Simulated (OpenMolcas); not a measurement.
# One shape, several levels: triplet NH3

We compute a comparison of 6 runs (UB3LYP/6-31G*, U-revPBE/def2-TZVPPD, UB3LYP/def2-TZVPPD, UBHLYP/def2-TZVPPD, UPBE/def2-TZVPPD, ROMP2/def2-TZVPPD) of triplet NH3. 

The results are computed with OpenMolcas 26.06.

### Step 1. The molecule

The species is NH3 (4 atoms), meant as a triplet with charge 0. As SMILES of the parent species, `N`. The coordinates come from a PBE0-D4/def2-TZVP relaxation. That shape belongs to the parent species and isn't relaxed for this state.

Bond lengths: N1–H2 1.013 Å, N1–H3 1.013 Å, N1–H4 1.013 Å. Angles: H2–N1–H3 107.1°, H2–N1–H4 107.1°, H3–N1–H4 107.1°.

### Step 2. A single-point energy at UB3LYP/6-31G(d) (Cartesian functions) (run 1)

The input, mol.xyz:

```xyz
4

N     -0.069910     0.249470     0.110930
H      0.490470    -0.301820     0.749180
H     -0.887480    -0.301940    -0.118910
H      0.466920     0.354280    -0.741200
```

The input, run.input:

```
* H3N Kohn-Sham DFT
&gateway
baslib
$CurrDir
coord
mol.xyz
basis
6-31Gs
group
NoSym
&seward
gridinput
Grid=UltraFine
End of Grid
&scf
uhf
spin
3
ksdft
B3LYP
thresholds
1e-10 1e-07 1e-07 1e-05
prorbitals
1 1
```

The basis set 6-31G* is read from a file made from the Basis Set Exchange's data (not shown).

Started as:

```bash
export MOLCAS_MEM=1860
pymolcas run.input > run.log
```

Standard output:

```text
--- Start Module: gateway ---
[...]
--- Stop Module: gateway /rc=_RC_ALL_IS_WELL_ ---
--- Start Module: seward ---
[...]
      Basis functions           21
--- Stop Module: seward /rc=_RC_ALL_IS_WELL_ ---
--- Start Module: scf ---
[...]
       Convergence after  14 Iterations
[...]
::    Total KS-DFT energy                             -56.2795786295
[...]
      Total spin, S                                     1.0004518666
[...]
      Total electronic charge=   10.000000
      Total            charge=   -0.000000
[...]
      Dipole Moment (debye):
      Origin of the operator (angstrom)=   -0.0534    0.1904    0.0847
                   X= -8.9334E-02               Y=  3.1878E-01               Z=  1.4169E-01           Total=  3.6011E-01
      Quadrupole Moment (debye*angstrom):
[...]
--- Stop Module: scf /rc=_RC_ALL_IS_WELL_ ---
[...]
```

It took 5.7 s on 1 thread of Arm Neoverse V2, shared host; peak memory 0.37 GiB.

### Step 3. A single-point energy at U-revPBE/def2-TZVPPD (run 2)

The input, mol.inp:

```
>>> EXPORT MOLCAS_PRINT=2
&GATEWAY
BASLIB = $CurrDir
COORD
4
bohr
N     -0.13211075     0.47142998     0.20962732
H      0.92685397    -0.57035714     1.41574502
H     -1.67709414    -0.57058391    -0.22470733
H      0.88235092     0.66949217    -1.40066500
BASIS = def2-TZVPPD
GROUP = NoSym
&SEWARD
GRIDINPUT
Grid=UltraFine
End of Grid
&SCF
UHF
SPIN = 3
KSDFT = revPBE
THRESHOLDS = 1e-10 1e-07 1e-07 1e-05
PRORBITALS = 0
```

The basis set def2-TZVPPD is read from a file made from the Basis Set Exchange's data (not shown).

Started as:

```bash
export MOLCAS_MEM=1860
pymolcas mol.inp > mol.log
```

Standard output:

```text
--- Start Module: gateway ---
[...]
--- Stop Module: gateway /rc=_RC_ALL_IS_WELL_ ---
--- Start Module: seward ---
[...]
      Basis functions           88
--- Stop Module: seward /rc=_RC_ALL_IS_WELL_ ---
[...]
--- Start Module: scf ---
[...]
       Convergence after  15 Iterations
[...]
::    Total KS-DFT energy                             -56.3395219657
[...]
      Total spin, S                                     1.0006389894
[...]
      Total electronic charge=   10.000000
      Total            charge=   -0.000000
[...]
      Dipole Moment (debye):
      Origin of the operator (angstrom)=   -0.0534    0.1904    0.0847
                   X= -1.8835E-01               Y=  6.7206E-01               Z=  2.9882E-01           Total=  7.5923E-01
      Quadrupole Moment (debye*angstrom):
[...]
--- Stop Module: scf /rc=_RC_ALL_IS_WELL_ ---
[...]
```

It took 26 s on 1 thread of Arm Neoverse V2, shared host; peak memory 0.48 GiB.

Run 3 isn't shown in full; the table further down has it.

### Step 4. A single-point energy at UBHLYP/def2-TZVPPD (run 4)

The input, geom.xyz:

```xyz
4

N     -0.069910     0.249470     0.110930
H      0.490470    -0.301820     0.749180
H     -0.887480    -0.301940    -0.118910
H      0.466920     0.354280    -0.741200
```

The input, calc.inp:

```
* H3N Kohn-Sham DFT

&GATEWAY
  BasLib=$CurrDir
  Coord=geom.xyz
  Basis=def2-TZVPPD
  Group=NoSym

&SEWARD
  GridInput
  Grid=UltraFine
  End of Grid

&SCF
  UHF
  Spin=3
  KSDFT=HYB_GGA_XC_BHANDHLYP
  Thresholds=1e-10 1e-07 1e-07 1e-05
  PrOrbitals=1 2
```

The basis set def2-TZVPPD is read from a file made from the Basis Set Exchange's data (not shown).

Started as:

```bash
export MOLCAS_MEM=1860
pymolcas calc.inp > calc.log
```

Standard output:

```text
--- Start Module: gateway ---
[...]
--- Stop Module: gateway /rc=_RC_ALL_IS_WELL_ ---
--- Start Module: seward ---
[...]
      Basis functions           88
--- Stop Module: seward /rc=_RC_ALL_IS_WELL_ ---
[...]
--- Start Module: scf ---
[...]
       Convergence after  16 Iterations
[...]
::    Total KS-DFT energy                             -56.3201109348
[...]
      Total spin, S                                     1.0009599346
[...]
      Total electronic charge=   10.000000
      Total            charge=   -0.000000
[...]
      Dipole Moment (debye):
      Origin of the operator (angstrom)=   -0.0534    0.1904    0.0847
                   X= -1.5507E-01               Y=  5.5329E-01               Z=  2.4601E-01           Total=  6.2506E-01
      Quadrupole Moment (debye*angstrom):
[...]
--- Stop Module: scf /rc=_RC_ALL_IS_WELL_ ---
[...]
```

Run time: 28 s. Hardware: 1 thread of Arm Neoverse V2, shared host; peak memory 0.48 GiB.

Run 5 isn't shown in full; the table further down has it.

### Step 5. The energy at ROMP2/def2-TZVPPD (run 6)

The input, job.inp:

```
* H3N ROMP2
>>> EXPORT MOLCAS_PRINT=2

&GATEWAY
  BasLib=$CurrDir
  Coord
  4
  bohr
  N     -0.13211075     0.47142998     0.20962732
  H      0.92685397    -0.57035714     1.41574502
  H     -1.67709414    -0.57058391    -0.22470733
  H      0.88235092     0.66949217    -1.40066500
  Basis=def2-TZVPPD
  Group=NoSym

&SEWARD

&SCF
  UHF
  Spin=3
  Thresholds=1e-10 1e-07 1e-07 1e-05
  PrOrbitals=1 1

&RASSCF
  FileOrb=$Project.UnaOrb
  Spin=3
  Nactel=2 0 0
  Inactive=4
  Ras2=2
  OutOrbitals=Canonical
  OrbListing=NoCore

&CASPT2
  IPEA=0.0
  Frozen=1
```

The basis set def2-TZVPPD is read from a file made from the Basis Set Exchange's data (not shown).

Started as:

```bash
export MOLCAS_MEM=1860
pymolcas job.inp > job.log
```

Standard output:

```text
--- Start Module: gateway ---
[...]
--- Stop Module: gateway /rc=_RC_ALL_IS_WELL_ ---
[...]
      Basis functions           88
[...]
       Convergence after  18 Iterations
[...]
::    Total SCF energy                                -56.0222077368
[...]
      Total spin, S                                     1.0022478695
[...]
--- Start Module: rasscf ---
[...]
      Number of active orbitals                  2
[...]
      Spin quantum number                      1.0
[...]
      Active orbitals                            2
[...]
      Number of CSFs                             1
[...]
      Number of root(s) required                 1
[...]
      Convergence after 10 iterations
[...]
      printout of CI-coefficients larger than  0.05 for root  1
      energy=     -56.017978
      conf/sym  11     Coeff  Weight
             1  uu   1.00000 1.00000
      Natural orbitals and occupation numbers for root  1
      sym 1:   1.000000   1.000000
      ************************************************************************************************************************
      *                                                    Final results                                                     *
[...]
::    RASSCF root number  1 Total energy:    -56.01797751
[...]
      Total electronic charge=   10.000000
      Total            charge=   -0.000000
[...]
      Dipole Moment (debye):
      Origin of the operator (angstrom)=   -0.0534    0.1904    0.0847
                   X= -1.7024E-01               Y=  6.0741E-01               Z=  2.7008E-01           Total=  6.8620E-01
      Quadrupole Moment (debye*angstrom):
[...]
--- Stop Module: rasscf /rc=_RC_ALL_IS_WELL_ ---
[...]
      E2 (Variational):          -0.2057715356
      Total energy:             -56.2237490449
[...]
      Reference weight:           0.94311
[...]
::    CASPT2 Root  1     Total energy:    -56.22374904
[...]
```

It took 12 s on 1 thread of Arm Neoverse V2, shared host; peak memory 0.48 GiB.

### Step 6. Overview of the runs

```
run                                level  Cartesian functions  integration grid  energy (Eh)  dipole moment (D)  HOMO energy (eV)   ⟨S²⟩  wall time
  1  UB3LYP/6-31G* (Cartesian functions)                  yes         UltraFine   -56.279579               0.36             -0.74  2.001      5.7 s
  2                 U-revPBE/def2-TZVPPD                   no         UltraFine   -56.339522               0.76             -2.21  2.002       26 s
  3                   UB3LYP/def2-TZVPPD                   no         UltraFine   -56.359009               0.59             -2.71  2.002       28 s
  4                   UBHLYP/def2-TZVPPD                   no         UltraFine   -56.320111               0.63             -3.21  2.003       28 s
  5                     UPBE/def2-TZVPPD                   no         UltraFine   -56.282277               0.67             -2.25  2.002       26 s
  6                    ROMP2/def2-TZVPPD                   no                 –   -56.223749                  –                 –      –       12 s
```

### Step 7. Summary of results

```
           quantity         value
run 6: total energy  -56.22375 Eh
```

Over runs 1, 2, 3, 4, 5 the dipole moment (its size) runs from 0.36 D (UB3LYP/6-31G*) to 0.76 D (U-revPBE/def2-TZVPPD). The two ends differ in method and basis. Totals of different functionals can't be ranked against each other. All runs together took 2.1 min, the longest 28 s.
